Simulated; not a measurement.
The input, for the program:

```yaml
crystal:
  periodic: [false, false, false]
  atoms:
    - {symbol: Si, position_ang: [0.000143, 0.039172, 1.744741]}
    - {symbol: As, position_ang: [-0.000690, -0.035430, -0.641857]}
    - {symbol: H, position_ang: [0.047274, 1.542062, -0.905804]}
basis:
  gaussian: {orbitals: cc-pVDZ}
magnetization: {spin_polarized: false, initial_magnetization: 2}
hamiltonian: {xc: hf}
output: {forces: true, orbitals: {seedname: orbitals}}
```

```sh
$ dft run in.yaml --threads 1 --pin off --events-out ev --progress --plain --max-ram 2393MiB
```

Log:

```
558 factors; integrals over basis functions are off by at most 1.1e-3 eV
mean field evaluation 1: about -68670.2867 eV, gradient 6.8e0 eV
mean field evaluation 2: about -68670.3014 eV, gradient 6.8e0 eV
mean field evaluation 4: about -68670.8026 eV, gradient 7.5e-1 eV
mean field evaluation 8: about -68670.8097 eV, gradient 8.3e-2 eV
mean field evaluation 16: about -68669.4901 eV, gradient 8.0e0 eV
mean field evaluation 32: about -68670.3309 eV, gradient 1.3e0 eV
mean field evaluation 64: about -68670.3237 eV, gradient 2.5e0 eV
mean field evaluation 96: about -68670.2867 eV, gradient 6.8e0 eV
mean field -68670.80986859 eV, -2523.6057159240 hartree, gradient 1.5e-5 eV, S^2 2.000000; 3 other end points of the search recorded, 0 dependent functions left out
the calculation of the forces begins
reference -68670.80986859 eV, -2523.6057159240 hartree; 25, 23 occupied and 25, 27 virtual orbitals, 558 factors
Total energy: -68670.80986859 eV, -2523.6057159240 hartree
Atom 0 at     0.000143     0.039172     1.744741 Å, force     0.000113     0.007904     0.212308 eV/Å
Atom 1 at    -0.000690    -0.035430    -0.641857 Å, force     0.037988     1.245141    -0.423886 eV/Å
Atom 2 at     0.047274     1.542062    -0.905804 Å, force    -0.038100    -1.253045     0.211578 eV/Å
Dipole moment:     0.001797     0.059815     0.025823 e Å
```

Forces (eV/Å):
```
Si   0.000  0.008  0.212
As   0.038  1.245 -0.424
H   -0.038 -1.253  0.212
```

Ran on 1 thread of Intel Xeon Platinum 8259CL, shared host: 2.7 s wall, 0.21 GiB peak host memory.
